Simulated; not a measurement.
# Molecular dynamics of BH₄NO

input.yaml

```yaml
crystal:
  periodic: [false, false, false]
  atoms:
    - { symbol: B, position_ang: [0.058173, 0.068879, -0.003912] }
    - { symbol: O, position_ang: [-0.011799, -0.513593, 1.228561] }
    - { symbol: H, position_ang: [-0.86285, -0.424227, 1.645099] }
    - { symbol: "N", position_ang: [1.254985, 0.004472, -0.712987] }
    - { symbol: H, position_ang: [2.071489, -0.45152, -0.356332] }
    - { symbol: H, position_ang: [1.375064, 0.408897, -1.617413] }
    - { symbol: H, position_ang: [-0.880162, 0.625692, -0.475916] }
basis:
  gaussian: { orbitals: def2-mTZVP }
hamiltonian:
  xc: { name: BHLYP }
  dispersion: d4
md:
  timestep: 0.5
  n_steps: 166
  ensemble: nve
  temperature: 1000.0
  initial_velocities: maxwell_boltzmann
  seed: 405459
```

Launched with:

```bash
$ dft run input.yaml --threads 1 --pin off --max-ram 2048MiB --backend cpu --events-out ev --progress --plain --runs-dir out
```

It starts from a relaxed structure.

Output, in part (step lines, the closing report, with atoms numbered from 0):

```
md step     0: t =     0.00 fs  T =  1000.0 K  F+E_penalty+E_count = -4280.34830521 eV  E_kin = 0.646300 eV  conserved = -4279.70200521 eV  (23 SCF iters)
[... lines left out ...]
Total energy: -4280.09148112 eV, -157.2904607811 hartree
Atom 0 at     0.071291     0.083764     0.008263 Å, force    -1.347245     0.143178    -0.385179 eV/Å
Atom 1 at    -0.018075    -0.483822     1.200688 Å, force     0.723332    -1.460855     2.291778 eV/Å
Atom 2 at    -0.844814    -0.738164     1.600129 Å, force    -0.018872     0.515750    -0.373863 eV/Å
Atom 3 at     1.249952    -0.026764    -0.701126 Å, force     0.776316     0.763987    -1.126917 eV/Å
Atom 4 at     2.131741    -0.350037    -0.359964 Å, force    -0.194074    -0.302229     0.469288 eV/Å
Atom 5 at     1.396014     0.465582    -1.560727 Å, force    -0.250905     0.031919    -0.013303 eV/Å
Atom 6 at    -0.950532     0.583347    -0.336984 Å, force     0.311450     0.308251    -0.861804 eV/Å
Dipole moment:     0.031825     0.017262    -0.091889 e Å
```

The steps, from the saved trajectory:

```csv
time (fs),T (K),potential energy less start (eV),conserved less start (meV/atom)
0.0,1000,0.000,0.00
2.5,622,0.247,0.46
5.0,531,0.304,0.15
7.5,284,0.465,0.36
10.0,257,0.483,0.41
12.5,555,0.288,0.12
15.0,469,0.346,0.41
17.5,569,0.280,0.12
20.0,345,0.426,0.33
22.5,230,0.501,0.46
25.0,621,0.246,0.15
27.5,690,0.203,0.34
30.0,800,0.130,0.08
32.5,518,0.314,0.30
35.0,259,0.482,0.44
37.5,489,0.332,0.17
40.0,424,0.375,0.32
42.5,568,0.280,0.17
45.0,622,0.246,0.20
47.5,371,0.409,0.39
50.0,464,0.348,0.25
52.5,441,0.362,0.20
55.0,508,0.320,0.32
57.5,762,0.154,0.06
60.0,382,0.402,0.40
62.5,372,0.408,0.33
65.0,483,0.335,0.05
67.5,313,0.447,0.51
70.0,713,0.186,0.02
72.5,537,0.302,0.37
75.0,541,0.299,0.32
77.5,656,0.223,0.04
80.0,253,0.487,0.57
82.5,556,0.287,0.03
```

The run went to its last step. The conserved energy stayed within 0.59 meV per atom of its start (net change 0.036 meV per atom), so the integration is sound. The temperature averaged 0.50 of the 1000 K drawn at the start: a run that starts near a minimum puts about half its kinetic energy into the potential. A run of 0.083 ps of so small a system gives no equilibrium averages.

The same pairs are bonded in the first frame and the last. Pairs count as bonded within 1.25 times the sum of covalent radii (0.12 Å more for H–H).

Last frame:

```xyz
7
Properties=species:S:1:pos:R:3
B 0.071 0.084 0.008
O -0.018 -0.484 1.201
H -0.845 -0.738 1.600
N 1.250 -0.027 -0.701
H 2.132 -0.350 -0.360
H 1.396 0.466 -1.561
H -0.951 0.583 -0.337
```

Time of the run: 5.2 min on 1 thread of Arm Neoverse V1, with other jobs on the host, peak memory 0.12 GiB.
